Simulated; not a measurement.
Input (B3LYP/6-31G*):

Input:
```yaml
crystal:
  periodic: [false, false, false]
  atoms:
    - {symbol: C, position_ang: [1.60738044, 0.61795655, -0.00303749]}
    - {symbol: C, position_ang: [0.15297725, 0.86997778, 0.00266246]}
    - {symbol: S, position_ang: [-0.78020031, -0.77385060, -0.00025001]}
    - {symbol: H, position_ang: [-2.02542572, -0.24310738, 0.00577622]}
    - {symbol: H, position_ang: [-0.15774484, 1.41462340, 0.89828091]}
    - {symbol: H, position_ang: [-0.16361559, 1.42111907, -0.88690582]}
    - {symbol: H, position_ang: [2.13698029, 0.42730088, 0.92439021]}
    - {symbol: H, position_ang: [2.13086455, 0.43406760, -0.93529119]}
basis:
  gaussian:
    orbitals: 6-31G*
hamiltonian:
  xc: {name: B3LYP}
magnetization: {spin_polarized: true, initial_magnetization: 1}
phonons: {temperatures: {t_min: 298.15, t_max: 298.15, t_step: 100}}
```

**Question.** Which harmonic wavenumbers does it give?

**Answer.** 111, 223, 276, 542, 638, 793, 866, 1039, 1096, 1256, 1270, 1486, 1522, 2650, 3078, 3134, 3176, 3279 cm⁻¹ (unscaled; negative means imaginary).
